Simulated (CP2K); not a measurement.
# [C3H3]+ (SMILES c1c[cH+]1): HSE03-D4/TZVP-MOLOPT-PBE-GTH (core potential, admm exchange DEFAULT, admm type ADMMP, ngrids 4), part 2 of 2

CP2K 2026.2. Earlier steps stand in the parts before.

## Step 3: Doublet neutral C3H3

calc.inp

```
&force_eval
  method Quickstep
  &dft
    basis_set_file_name BASIS_MOLOPT_UZH
    basis_set_file_name BASIS_ADMM
    potential_file_name POTENTIAL_UZH
    multiplicity 2
    lsd T
    &qs
      method GAPW
      eps_default 1.0E-10
    &end qs
    &mgrid
      cutoff 250
      rel_cutoff 60
      ngrids 4
    &end mgrid
    &poisson
      periodic NONE
      poisson_solver MULTIPOLE
    &end poisson
    &scf
      scf_guess ATOMIC
      eps_scf 1.0E-06
      max_scf 80
      added_mos 10
      &diagonalization
        algorithm STANDARD
      &end diagonalization
      &mixing
        method DIRECT_P_MIXING
        alpha 0.4
      &end mixing
    &end scf
    &xc
      &xc_functional
        &hyb_gga_xc_hse03
        &end hyb_gga_xc_hse03
      &end xc_functional
      &hf
        fraction 0.25
        &screening
          eps_schwarz 1.0E-09
        &end screening
        &interaction_potential
          potential_type SHORTRANGE
          omega 0.106066
        &end interaction_potential
        &memory
          max_memory 1050
        &end memory
      &end hf
      &vdw_potential
        potential_type PAIR_POTENTIAL
        &pair_potential
          type DFTD4
          reference_functional HSE03
        &end pair_potential
      &end vdw_potential
    &end xc
    &auxiliary_density_matrix_method
      admm_type ADMMP
      exch_correction_func DEFAULT
    &end auxiliary_density_matrix_method
    &localize
      method JACOBI
      operator BERRY
      eps_localization 1.0E-5
      &print
        &wannier_centers
          ions+centers T
          filename =centres.xyz
        &end wannier_centers
        &wannier_spreads
          filename =spreads.txt
        &end wannier_spreads
      &end print
    &end localize
    &print
      &moments
        periodic F
        reference COM
        max_moment 1
      &end moments
      &mo ON
        energies T
        occupation_numbers T
        ndigits 6
        &each
          qs_scf 0
        &end each
        add_last NUMERIC
      &end mo
      &lowdin ON
      &end lowdin
      &hirshfeld OFF
      &end hirshfeld
      &e_density_cube
        stride 2 2 2
      &end e_density_cube
      &elf_cube
        stride 2 2 2
      &end elf_cube
      &v_hartree_cube
        stride 2 2 2
      &end v_hartree_cube
    &end print
  &end dft
  &subsys
    &cell
      abc 10.1 7.8 9.9
      periodic NONE
    &end cell
    &coord
      C     -0.725910    -0.089840    -0.313190
      C      0.609880     0.210450    -0.465460
      C      0.115570    -0.120790     0.777310
      H     -1.705470    -0.208980    -0.735780
      H      1.435560     0.494820    -1.089740
      H      0.270370    -0.285670     1.826850
    &end coord
    &topology
      &center_coordinates
      &end center_coordinates
    &end topology
    &kind C
      basis_set ORB TZVP-MOLOPT-PBE-GTH-q4
      basis_set AUX_FIT cFIT3
      potential GTH-SCAN-q4
    &end kind
    &kind H
      basis_set ORB TZVP-MOLOPT-PBE-GTH-q1
      basis_set AUX_FIT cFIT3
      potential GTH-SCAN-q1
    &end kind
  &end subsys
  &print
    &forces ON
    &end forces
  &end print
&end force_eval
&global
  project calc
  run_type ENERGY_FORCE
  print_level MEDIUM
&end global
```

Run with:

```console
OMP_NUM_THREADS=1 cp2k.psmp -i calc.inp > calc.out 2>&1
```

Standard output:

```text
CP2K| version string:                                       CP2K version 2026.2
 CP2K| Input file name                                                  calc.inp

 GLOBAL| Basis set file name                                    BASIS_MOLOPT_UZH
 GLOBAL| Potential file name                                       POTENTIAL_UZH
 GLOBAL| Coordinate file name                                      __STD_INPUT__
 GLOBAL| Method name                                                        CP2K
 GLOBAL| Project name                                                       calc
 GLOBAL| Run type                                                   ENERGY_FORCE
 GLOBAL| FFT library                                                       FFTW3
 GLOBAL| Diagonalization library                                       ScaLAPACK
 GLOBAL| Global print level                                               MEDIUM
 GLOBAL| Total number of message passing processes                             1
 GLOBAL| Number of threads for this process                                    1
 GLOBAL| CPU model name                                                  UNKNOWN

 CELL| Volume [angstrom^3]:                                           779.922000
 CELL| Vector a [angstrom]:      10.100     0.000     0.000   |a| =    10.100000
 CELL| Vector b [angstrom]:       0.000     7.800     0.000   |b| =     7.800000
 CELL| Vector c [angstrom]:       0.000     0.000     9.900   |c| =     9.900000
 CELL| Angle (b,c), alpha [degree]:                                    90.000000
 CELL| Angle (a,c), beta  [degree]:                                    90.000000
 CELL| Angle (a,b), gamma [degree]:                                    90.000000
 CELL| Numerically orthorhombic:                                             YES
 CELL| Periodicity                                                          NONE

 GENERATE|  Preliminary Number of Bonds generated:                             0
 GENERATE|  Achieved consistency in connectivity generation.

 PW_GRID| Information for grid number                                          1
 PW_GRID| Cutoff [a.u.]                                                     31.2
 PW_GRID| spherical cutoff:                                                   NO
 PW_GRID|   Bounds   1              0      49                Points:          50
 PW_GRID|   Bounds   2              0      49                Points:          50
 PW_GRID|   Bounds   3              0      49                Points:          50
 PW_GRID| Volume element (a.u.^3)  0.4211E-01     Volume (a.u.^3)      5263.1746
 PW_GRID| Grid span                                                    HALFSPACE

 DFT| Spin unrestricted (spin-polarized) Kohn-Sham calculation               UKS
 DFT| Multiplicity                                                             2
 DFT| Number of spin states                                                    2
 DFT| Charge                                                                   0
 DFT| Self-interaction correction (SIC)                                       NO
 DFT| Cutoffs: density                                              1.000000E-10
 DFT|          gradient                                             1.000000E-10
 DFT|          tau                                                  1.000000E-10
 DFT|          cutoff_smoothing_range                               0.000000E+00
 DFT| XC density smoothing                                                  NONE
 DFT| XC derivatives                                                          PW

 FUNCTIONAL| HYB_GGA_XC_HSE03:
 FUNCTIONAL| {scale=1.000, spin-polarized}

 vdW POTENTIAL|                                                   Pair Potential
 vdW POTENTIAL|          DFT-D4(Version 4.0)
 vdW POTENTIAL|          see
 vdW POTENTIAL|          E. Caldeweyher et al, PCCP 22: 8499 (2020)
 vdW POTENTIAL|          E. Caldeweyher et al, JCP 150: 154122 (2019)
 vdW POTENTIAL|          E. Caldeweyher et al, JCP 147: 034112 (2017)

 QS| Method:                                                                GAPW
 QS| Density plane wave grid type                        NON-SPHERICAL FULLSPACE
 QS| Number of grid levels:                                                    4
 QS| Density cutoff [a.u.]:                                                125.0
 QS| Multi grid cutoff [a.u.]: 1) grid level                               125.0
 QS|                           2) grid level                                41.7
 QS|                           3) grid level                                13.9
 QS|                           4) grid level                                 4.6
 QS| Grid level progression factor:                                          3.0
 QS| Relative density cutoff [a.u.]:                                        30.0
 QS| Interaction thresholds: eps_pgf_orb:                                1.0E-05
 QS|                         eps_filter_matrix:                          0.0E+00
 QS|                         eps_core_charge:                            1.0E-12
 QS|                         eps_rho_gspace:                             1.0E-10
 QS|                         eps_rho_rspace:                             1.0E-10
 QS|                         eps_gvg_rspace:                             1.0E-05
 QS|                         eps_ppl:                                    1.0E-02
 QS|                         eps_ppnl:                                   1.0E-07
 QS| GAPW|      One center basis from orbital basis primitives
 QS| GAPW|                   eps_fit:                                    1.0E-04
[... 217 lines left out ...]
  Step     Update method      Time    Convergence         Total energy    Change
[... 1 line left out ...]
  Decoupling Energy:                                               0.0009640642
[... 2 lines left out ...]
  Decoupling Energy:                                               0.0001986416
[... 1 line left out ...]
  Decoupling Energy:                                               0.0000599580
[... 1 line left out ...]
  Decoupling Energy:                                               0.0000216097
[... 1 line left out ...]
  Decoupling Energy:                                               0.0000302769
[... 1 line left out ...]
  Decoupling Energy:                                               0.0000373938
[... 1 line left out ...]
  Decoupling Energy:                                               0.0000387820
[... 1 line left out ...]
  Decoupling Energy:                                               0.0000384872
[... 1 line left out ...]
  Decoupling Energy:                                               0.0000371109
[... 1 line left out ...]
  Decoupling Energy:                                               0.0000384985
[... 1 line left out ...]
  Decoupling Energy:                                               0.0000348663
[... 1 line left out ...]
  Decoupling Energy:                                               0.0000348035
[... 1 line left out ...]
  Decoupling Energy:                                               0.0000335746
[... 1 line left out ...]
  Decoupling Energy:                                               0.0000333029
[... 1 line left out ...]
  Decoupling Energy:                                               0.0000330358
[... 1 line left out ...]
  Decoupling Energy:                                               0.0000325369
[... 1 line left out ...]
  Decoupling Energy:                                               0.0000324707
[... 1 line left out ...]
  Decoupling Energy:                                               0.0000324217
[... 1 line left out ...]
  Decoupling Energy:                                               0.0000324277
[... 1 line left out ...]
  Decoupling Energy:                                               0.0000324203
[... 1 line left out ...]
  Decoupling Energy:                                               0.0000324194
[... 1 line left out ...]
  Decoupling Energy:                                               0.0000324276
[... 1 line left out ...]
  Decoupling Energy:                                               0.0000324277
[... 1 line left out ...]
  Decoupling Energy:                                               0.0000324282
[... 1 line left out ...]
  Decoupling Energy:                                               0.0000324290
[... 1 line left out ...]
  Decoupling Energy:                                               0.0000324288
[... 2 lines left out ...]
  *** SCF run converged in    26 steps ***
[... 10 lines left out ...]
  Core Hamiltonian energy:                                     14.06377701465739
  Hartree energy:                                              36.17346700732701
  Exchange-correlation energy:                                 -5.00086466104225
  Hartree-Fock Exchange energy:                                -1.19076896727205
  Dispersion energy:                                           -0.00197060764461
[... 4 lines left out ...]
  Total energy:                                               -18.79007592859721
[... 45 lines left out ...]
 !-----------------------------------------------------------------------------!
                     Mulliken Population Analysis

 #  Atom  Element  Kind  Atomic population (alpha,beta) Net charge  Spin moment
       1     C        1         1.855705     2.142874     0.001422    -0.287169
       2     C        1         2.406481     1.726599    -0.133080     0.679881
       3     C        1         2.406090     1.726160    -0.132250     0.679931
       4     H        2         0.459650     0.449748     0.090602     0.009901
       5     H        2         0.436204     0.477468     0.086328    -0.041265
       6     H        2         0.435871     0.477151     0.086978    -0.041280
 # Total charge and spin        8.000000     7.000000     0.000000     1.000000

 !-----------------------------------------------------------------------------!

 LOWDIN POPULATION ANALYSIS

 #  Atom  Element  Kind  Atomic population (alpha,beta) Net charge  Spin moment
       1     C        1         1.782590     1.910234     0.307175    -0.127644
       2     C        1         2.193000     1.674868     0.132132     0.518132
       3     C        1         2.192614     1.674661     0.132726     0.517953
       4     H        2         0.576479     0.588807    -0.165287    -0.012328
       5     H        2         0.627759     0.575790    -0.203549     0.051969
       6     H        2         0.627558     0.575640    -0.203198     0.051918
 # Total charge and spin        8.000000     7.000000    -0.000000     1.000000

 ELECTRIC/MAGNETIC MOMENTS
  Reference Point [Bohr]              9.79790007      7.17221749      8.65696248
  Charges
    Electronic=    -15.00000000    Core=    15.00000000    Total=     0.00000000
  Dipoles are based on the traditional operator.
  Dipole moment [Debye]
    X= -0.7479897E+00 Y= -0.9444112E-01 Z= -0.3147799E+00  Total=      0.8170032

 LOCALIZE| The spread relative to a set of orbitals is computed
 LOCALIZE| Orbitals to be localized: All orbitals
 LOCALIZE| If fractional occupation, fully occupied MOs are those
           within occupation tolerance of       0.00000001
 LOCALIZE| Spread defined by the Berry phase operator
 LOCALIZE| Optimal unitary transformation generated by Jacobi algorithm

 LOCALIZATION| Spin    1 The first      8 occupied orbitals are localized,
               with energies from    -0.934745 to    -0.115619 [a.u.].

 LOCALIZATION| Spin    2 The first      7 occupied orbitals are localized,
               with energies from    -0.922441 to    -0.349850 [a.u.].

 LOCALIZATION| Computing localization properties for OCCUPIED ORBITALS. Spin:  1
    Spread Functional     sum_in -w_i ln(|z_in|^2)    sum_in w_i(1-|z_in|^2)
                          sum_in w_i(1-|z_in|^2)/n
    Initial Spread (Berry) :                51.9227362319       43.9911823030
                                             5.4988977879
    Localization by iterative Jacobi rotation
    Localization  for spin   1 converged in     19 iterations
    Spread Functional     sum_in -w_i ln(|z_in|^2)    sum_in w_i(1-|z_in|^2)
                          sum_in w_i(1-|z_in|^2)/n
    Total Spread (Berry) :                  23.6877624817       21.8486571167
                                             2.7310821396

 LOCALIZATION| Computing localization properties for OCCUPIED ORBITALS. Spin:  2
    Spread Functional     sum_in -w_i ln(|z_in|^2)    sum_in w_i(1-|z_in|^2)
                          sum_in w_i(1-|z_in|^2)/n
    Initial Spread (Berry) :                43.6093901902       37.0618661663
                                             5.2945523095
    Localization by iterative Jacobi rotation
    Localization  for spin   2 converged in     15 iterations
    Spread Functional     sum_in -w_i ln(|z_in|^2)    sum_in w_i(1-|z_in|^2)
                          sum_in w_i(1-|z_in|^2)/n
    Total Spread (Berry) :                  19.1054511031       17.8594054071
                                             2.5513436296

 *** WARNING in qs_scf_post_gpw.F:1989 :: ELF not implemented for GAPW ***
 *** calculations!                                                     ***

  Decoupling Energy:                                               0.0000324287

 ENERGY| Total FORCE_EVAL ( QS ) energy [hartree]            -18.790075928597108

 FORCES| Atomic forces [hartree/bohr]
 FORCES|   Atom     x               y               z               |f|
 FORCES|      1  3.93716837E-02  4.87206873E-03  1.70286296E-02   4.31722221E-02
 FORCES|      2  1.53964505E-02  1.82747656E-02 -8.31121530E-02   8.64791751E-02
 FORCES|      3 -4.63436305E-02 -2.20591150E-02  6.97460349E-02   8.65958776E-02
 FORCES|      4 -6.17087421E-03 -8.46533270E-04 -2.62955778E-03   6.76098227E-03
 FORCES|      5  1.27983408E-04  7.75803031E-04 -3.49764816E-03   3.58493971E-03
 FORCES|      6 -1.99350771E-03 -9.27467201E-04  2.42609635E-03   3.27417347E-03
 FORCES| Sum     3.88105266E-04  8.95219056E-05 -3.85981408E-05
 FORCES| Total atomic force                                       4.00162074E-04

 MEMORY| Estimated peak process memory [MiB]                                 601

 -------------------------------------------------------------------------------
 ----                             MULTIGRID INFO                            ----
 -------------------------------------------------------------------------------
 count for grid        1:           8724          cutoff [a.u.]          125.00
 count for grid        2:           2965          cutoff [a.u.]           41.67
 count for grid        3:           1978          cutoff [a.u.]           13.89
 count for grid        4:             60          cutoff [a.u.]            4.63
 total gridlevel count  :          13727

 -------------------------------------------------------------------------------
 -                                                                             -
 -                                T I M I N G                                  -
 -                                                                             -
 -------------------------------------------------------------------------------
 SUBROUTINE                       CALLS  ASD         SELF TIME        TOTAL TIME
                                MAXIMUM       AVERAGE  MAXIMUM  AVERAGE  MAXIMUM
 CP2K                                 1  1.0    0.017    0.017  140.382  140.382
 qs_forces                            1  2.0    0.000    0.000  140.081  140.081
 rebuild_ks_matrix                   27  6.9    0.000    0.000  136.560  136.560
 qs_ks_build_kohn_sham_matrix        27  7.9    0.004    0.004  136.560  136.560
 qs_energies                          1  3.0    0.000    0.000  134.835  134.835
 scf_env_do_scf                       1  4.0    0.000    0.000  134.494  134.494
 scf_env_do_scf_inner_loop           26  5.0    0.002    0.002  134.494  134.494
 qs_ks_update_qs_env                 26  6.0    0.000    0.000  131.324  131.324
 qs_vxc_create                      108 10.4    0.002    0.002  115.623  115.623
 xc_rho_set_and_dset_create         108 12.4    0.429    0.429  105.441  105.441
 xc_vxc_pw_create                    54  9.9    0.317    0.317  102.258  102.258
 xc_functional_eval                1269 11.9    0.006    0.006   98.265   98.265
 libxc_lsd_eval                     351 12.0   50.373   50.373   50.378   50.378
 xwpbe_lsd_eval                     918 13.2   47.881   47.881   47.881   47.881
 fft_wrap_pw1pw2                   2646 12.7    0.039    0.039   30.576   30.576
 -------------------------------------------------------------------------------

 -------------------------------------------------------------------------------
```

It also wrote spreads.txt:

```text
8
1_0
     1      2.31972599      2.20473731
     2      2.21764791      2.11382718
     3      2.31578278      2.20256993
     4      4.78307903      4.20821914
     5      2.44859006      2.32522792
     6      2.45468852      2.32862718
     7      2.42578079      2.30333926
     8      4.72246740      4.16210920
 Total    23.6877624817   21.8486571167
     7
1_0
     1      2.27267937      2.16271283
     2      2.23086616      2.12581647
     3      2.51436549      2.38439261
     4      2.27302094      2.16394440
     5      2.48291712      2.35486165
     6      4.88411763      4.34436969
     7      2.44748440      2.32330776
 Total    19.1054511031   17.8594054071
```

Run time: 2.3 min. Hardware: 1 thread of Arm Neoverse V1, shared host; peak memory 0.59 GiB.

Atomic charges (e):

```
atom  Mulliken  Löwdin
  C1    +0.001  +0.307
  C2    -0.133  +0.132
  C3    -0.132  +0.133
  H4    +0.091  -0.165
  H5    +0.086  -0.204
  H6    +0.087  -0.203
```

## Step 4: Outcome

This closing draws on all 2 parts.

At HSE03-D4/TZVP-MOLOPT-PBE-GTH (core potential, admm exchange DEFAULT, admm type ADMMP, ngrids 4):

```
                                                quantity         value
                           singlet [C3H3]+: total energy  -18.57120 Eh
                            singlet [C3H3]+: HOMO energy     -17.73 eV
                            singlet [C3H3]+: LUMO energy      -8.68 eV
                          singlet [C3H3]+: HOMO–LUMO gap       9.05 eV
                      singlet [C3H3]+: dispersion energy  -3.93 kJ/mol
               singlet [C3H3]+: largest force on an atom    1.757 eV/Å
                      doublet neutral C3H3: total energy  -18.79008 Eh
                     doublet neutral C3H3: dipole moment        0.82 D
doublet neutral C3H3: HOMO energy (highest over α and β)      -3.15 eV
 doublet neutral C3H3: LUMO energy (lowest over α and β)      -1.39 eV
                 doublet neutral C3H3: dispersion energy  -5.17 kJ/mol
                              doublet neutral C3H3: ⟨S²⟩         0.796
          doublet neutral C3H3: largest force on an atom    4.453 eV/Å
     vertical electron affinity (to the doublet neutral)      5.956 eV
```

**Reading.** At fixed nuclei the extra electron is bound by 5.96 eV (137 kcal/mol). The largest force (singlet [C3H3]+) is 1.76 eV/Å: the shape isn't a stationary point for this species at this level.
